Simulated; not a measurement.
Input file for the program: R-r2SCAN/def2-TZVPPD on C2H4 (SMILES C=C) with ghost functions. Files ending in .json are basis or fitting sets from the Basis Set Exchange.

Input:
```yaml
crystal:
  periodic: [false, false, false]
  atoms:
    - {symbol: C, position_ang: [0.40942645, 0.55153586, -0.32883006]}
    - {symbol: C, position_ang: [-0.13505697, -0.61369184, -0.01149816]}
    - {symbol: H, position_ang: [1.48203390, 0.70262540, -0.31143485]}
    - {symbol: H, position_ang: [-0.19496967, 1.40264911, -0.61852531]}
    - {symbol: H, position_ang: [-1.20767617, -0.76484229, -0.02834837]}
    - {symbol: H, position_ang: [0.46917994, -1.46471260, 0.27883128]}
basis:
  gaussian:
    orbitals: def2-TZVPPD.json
    ghost_atoms:
      - {symbol: H, position_ang: [-0.34412109, 0.11184347, 2.94464771]}
      - {symbol: H, position_ang: [-0.48072203, 0.07509845, 3.67589353]}
hamiltonian:
  xc: {name: r2SCAN}
scf: {lower_state_search: off}
```

The log:

```
WARN dft: RAYON_NUM_THREADS=1 ignored (pool sized by the plan → 1); use --threads N
Functional definition: r2SCAN
these checks for a lower state are left out or cut short: stability, starts, cluster_reference, orbital_swaps, neighbouring_geometries, increment
integrals: 0.04 GiB planned
688 factors; their error is unknown
mean field: 0.55 GiB planned
mean field evaluation 1: about -2131.3748 eV, gradient 5.2e1 eV
mean field evaluation 2: about -2127.6150 eV, gradient 6.2e1 eV
mean field evaluation 4: about -2137.8179 eV, gradient 5.5e-1 eV
mean field evaluation 8: about -2137.8213 eV, gradient 3.7e-2 eV
mean field evaluation 16: about -2137.7968 eV, gradient 1.7e-6 eV
mean field -2137.79680399 eV, -78.5625834960 hartree, gradient 2.1e-6 eV, S^2 0.000000; 0 other end points of the search recorded, 0 dependent functions left out
reference -2137.79681355 eV, -78.5625838471 hartree; 8, 8 occupied and 168, 168 virtual orbitals, 688 factors
Total energy: -2137.79681355 eV, -78.5625838471 hartree
Checks for a lower state left out: stability, starts, cluster_reference, orbital_swaps, neighbouring_geometries, increment
```

The run converged.

Cost: around 0.8 core-seconds (rough).
